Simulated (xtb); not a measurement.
xtb input:

```bash
xtb mol.xyz --gfn 2 --sp --chrg -1 --uhf 0
```
mol.xyz:
```
3

H     -0.00000000    -0.00000000    -1.53619030
C     -0.00000000    -0.00000000    -0.47198407
C      0.00000000     0.00000000     0.72801579
```

Q: What final total energy does it print?

A: -4.78834 Eh (GFN2-xTB).

This state (charge -1, singlet) is run at the relaxed geometry of the species with charge 0 and multiplicity 2.
